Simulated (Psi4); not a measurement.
**C3H7N (cyclopropylamine): CCSD/6-31G(d) (spherical functions)**

Aim: the energy change on altering one bond length of C3H7N (cyclopropylamine) at CCSD/6-31G* (spherical functions), from 2 runs. 

The calculation is run with Psi4 1.11.

## Step 1: The system as given

C3H7N: 11 atoms, total charge 0, spin state singlet. As SMILES, `NC1CC1`. The coordinates come from a PBE0-D4/def2-TZVP relaxation. This is one conformer, not always the lowest.

Bond lengths: N1–C2 1.432 Å, C2–C3 1.495 Å, C2–C4 1.495 Å, C3–C4 1.500 Å, N1–H5 1.012 Å, N1–H6 1.012 Å, C2–H7 1.090 Å, C3–H8 1.083 Å, C3–H9 1.083 Å, C4–H10 1.083 Å, C4–H11 1.083 Å. Some angles: N1–C2–C3 116.9°, N1–C2–C4 116.9°, C3–C2–C4 60.2°, C2–C3–C4 59.9°, C2–C4–C3 59.9°, N1–C2–H7 118.3°, C3–C2–H7 115.8°, C4–C2–H7 115.8°, C2–N1–H5 111.1°, C2–N1–H6 111.1°.

## Step 2: The energy at CCSD/6-31G(d) (spherical functions)

The input, calc.dat:

```
memory 2.2 GB

molecule {
  N     -1.141310     0.922600    -0.439310
  C      0.163770     0.489760    -0.037670
  C      0.230400    -0.635790     0.944540
  C      0.595180    -0.868230    -0.491310
  H     -1.116440     1.351080    -1.356220
  H     -1.514170     1.604590     0.209390
  H      0.954840     1.235920     0.042510
  H      1.020850    -0.627310     1.684370
  H     -0.717670    -1.033510     1.283450
  H      1.637360    -1.020160    -0.742340
  H     -0.112810    -1.418930    -1.097410
  symmetry c1
  no_reorient
  no_com
}

set basis 6-31G*
set puream true
set e_convergence 1e-09
set d_convergence 1e-08
set scf_type pk
set num_frozen_docc 4

energy("ccsd")
```

On the command line:

```
$ psi4 calc.dat calc.out -n 1
```

calc.out:

```text
[...]
  Running in c1 symmetry.
[...]
  Nuclear repulsion =  125.756685604210631
[...]
  Multiplicity = 1
[...]
  Nalpha       = 16
  Nbeta        = 16
[...]
    Number of basis functions: 70
[...]
   @RHF iter   1:  -171.97660432954049   -3.31104e-01   6.00530e-03 DIIS/ADIIS
[...]
   @RHF iter  11:  -172.08096773045787   -8.29914e-12   7.16046e-09 DIIS
[...]
    Orbital Energies [Eh]
    ---------------------
    Doubly Occupied:
       1A    -15.537022     2A    -11.246587     3A    -11.212014
       4A    -11.211362     5A     -1.199446     6A     -1.085982
       7A     -0.816265     8A     -0.786673     9A     -0.679329
      10A     -0.643571    11A     -0.620040    12A     -0.544999
      13A     -0.506101    14A     -0.440206    15A     -0.405536
      16A     -0.376931
[...]
  @RHF Final Energy:  -172.08096773045787
   => Energetics <=
    Nuclear Repulsion Energy =            125.7566856042106309
    One-Electron Energy =                -481.0511798948302271
    Two-Electron Energy =                 183.2135265601617107
    Total Energy =                       -172.0809677304578713
[...]
 Multipole Moments:
 ------------------------------------------------------------------------------------
     Multipole            Electronic (a.u.)      Nuclear  (a.u.)        Total (a.u.)
 ------------------------------------------------------------------------------------
 L = 1.  Multiply by 2.5417464519 to convert [e a0] to [Debye]
 Dipole X            :          3.8319622           -3.5925772            0.2393849
 Dipole Y            :         -0.3793280            0.8774376            0.4981096
 Dipole Z            :          1.0347400           -1.0545806           -0.0198405
 Magnitude           :                                                    0.5530027
[...]
      * MP2 total energy                      = -172.628296331431699
[...]
      * CCSD total energy                     = -172.670007866085029
[...]
```

Run time: 6.6 s. Hardware: 1 thread of Intel Xeon 6975P-C (Granite Rapids), shared host; peak memory 0.37 GiB.

## Step 3: The distorted shape, same level

The input, job.py:

```python
import psi4

psi4.set_memory('2200 MB')
psi4.set_num_threads(1)
psi4.set_output_file('c3h7n.out', False)

mol = psi4.geometry("""
0 1
N     -1.259998     0.810650    -0.451340
C      0.045082     0.377810    -0.049700
C      0.111712    -0.747740     0.932510
C      0.476492    -0.980180    -0.503340
H     -1.235128     1.239130    -1.368250
H     -1.632858     1.492640     0.197360
H      0.954840     1.235920     0.042510
H      0.902162    -0.739260     1.672340
H     -0.836358    -1.145460     1.271420
H      1.518672    -1.132110    -0.754370
H     -0.231498    -1.530880    -1.109440
units angstrom
symmetry c1
""")

psi4.set_options({
    'basis': '6-31G*',
    'puream': True,
    'e_convergence': 1e-09,
    'd_convergence': 1e-08,
    'scf_type': 'pk',
    'num_frozen_docc': 4,
})

e_tot, wfn = psi4.energy("ccsd", return_wfn=True)
print(f'ccsd energy: {e_tot:.10f} Eh')
for k, v in sorted(psi4.core.scalar_variables().items()):
    print(f'{k:45s} {v:18.10f}')
```

On the command line:

```
$ python job.py
```

c3h7n.out:

```text
[...]
  Running in c1 symmetry.
[...]
  Nuclear repulsion =  125.069417887329024
[...]
  Multiplicity = 1
[...]
  Nalpha       = 16
  Nbeta        = 16
[...]
    Number of basis functions: 70
[...]
   @RHF iter   1:  -171.95911991626514   -4.10856e-01   6.06582e-03 ADIIS/DIIS
[...]
   @RHF iter  11:  -172.06650921349208   -3.86535e-12   5.37498e-09 DIIS
[...]
    Orbital Energies [Eh]
    ---------------------
    Doubly Occupied:
       1A    -15.541353     2A    -11.265474     3A    -11.214443
       4A    -11.213790     5A     -1.200362     6A     -1.088119
       7A     -0.818099     8A     -0.771549     9A     -0.669658
      10A     -0.646467    11A     -0.617910    12A     -0.532109
      13A     -0.507609    14A     -0.441923    15A     -0.408101
      16A     -0.372514
[...]
  @RHF Final Energy:  -172.06650921349208
   => Energetics <=
    Nuclear Repulsion Energy =            125.0694178873290241
    One-Electron Energy =                -479.6528946700885285
    Two-Electron Energy =                 182.5169675692673934
    Total Energy =                       -172.0665092134920826
[...]
 Multipole Moments:
 ------------------------------------------------------------------------------------
     Multipole            Electronic (a.u.)      Nuclear  (a.u.)        Total (a.u.)
 ------------------------------------------------------------------------------------
 L = 1.  Multiply by 2.5417464519 to convert [e a0] to [Debye]
 Dipole X            :         -0.5292138            0.6981280            0.1689142
 Dipole Y            :          0.3511237            0.0786211            0.4297448
 Dipole Z            :         -0.1912751            0.1645984           -0.0266766
 Magnitude           :                                                    0.4625195
[...]
      * MP2 total energy                      = -172.616505619366563
[...]
      * CCSD total energy                     = -172.658836308939613
```

On the terminal:

```text
ccsd energy: -172.6588363089 Eh
CC D1 DIAGNOSTIC                                    0.0175231853
CC D2 DIAGNOSTIC                                    0.1470405126
CC NEW D1 DIAGNOSTIC                                0.0175231853
CC T1 DIAGNOSTIC                                    0.0080057113
CCSD CORRELATION ENERGY                            -0.5923270954
CCSD DOUBLES ENERGY                                -0.5923270954
CCSD ITERATIONS                                    16.0000000000
CCSD OPPOSITE-SPIN CORRELATION ENERGY              -0.4688029767
CCSD SAME-SPIN CORRELATION ENERGY                  -0.1235241187
CCSD SINGLES ENERGY                                 0.0000000000
CCSD TOTAL ENERGY                                -172.6588363089
CURRENT CORRELATION ENERGY                         -0.5923270954
CURRENT ENERGY                                   -172.6588363089
CURRENT REFERENCE ENERGY                         -172.0665092135
DD SOLVATION ENERGY                                 0.0000000000
HF KINETIC ENERGY                                 171.9005818285
HF POTENTIAL ENERGY                              -343.9670910420
HF TOTAL ENERGY                                  -172.0665092135
HF VIRIAL RATIO                                     2.0009652520
MP2 CORRELATION ENERGY                             -0.5499964059
MP2 DOUBLES ENERGY                                 -0.5499964059
MP2 OPPOSITE-SPIN CORRELATION ENERGY               -0.4143216134
MP2 SAME-SPIN CORRELATION ENERGY                   -0.1356747925
MP2 SINGLES ENERGY                                 -0.0000000000
MP2 TOTAL ENERGY                                 -172.6165056194
NUCLEAR REPULSION ENERGY                          125.0694178873
ONE-ELECTRON ENERGY                              -479.6528946701
PCM POLARIZATION ENERGY                             0.0000000000
PE ENERGY                                           0.0000000000
SCF ITERATION ENERGY                             -172.0665092135
SCF ITERATIONS                                     11.0000000000
SCF TOTAL ENERGY                                 -172.0665092135
TWO-ELECTRON ENERGY                               182.5169675693
```

It took 7.5 s on 1 thread of Intel Xeon 6975P-C (Granite Rapids), shared host; peak memory 0.36 GiB.

## Step 4: Summary of results

At CCSD/6-31G* (spherical functions), 4 core orbitals frozen:

| quantity | value |
| --- | --- |
| first shape: total energy | -172.67001 Eh |
| first shape: HOMO energy (Hartree–Fock orbitals) | -10.26 eV |
| first shape: LUMO energy (Hartree–Fock orbitals) | 6.44 eV |
| first shape: HOMO–LUMO gap (Hartree–Fock orbitals) | 16.70 eV |
| first shape: correlation energy (4 core orbitals frozen) | -589.0 mEh |
| first shape: T1 diagnostic | 0.008 |
| distorted shape: total energy | -172.65884 Eh |
| distorted shape: HOMO energy (Hartree–Fock orbitals) | -10.14 eV |
| distorted shape: LUMO energy (Hartree–Fock orbitals) | 6.20 eV |
| distorted shape: HOMO–LUMO gap (Hartree–Fock orbitals) | 16.34 eV |
| distorted shape: correlation energy (4 core orbitals frozen) | -592.3 mEh |
| distorted shape: T1 diagnostic | 0.008 |
| energy change with the C2–H7 bond stretched from 1.090 to 1.254 Å | 0.304 eV |

**Reading.** With the C2–H7 bond stretched from 1.090 to 1.254 Å the energy rises by 0.30 eV (29.3 kJ/mol). The first shape isn't relaxed at this level, so the change isn't measured from a minimum.
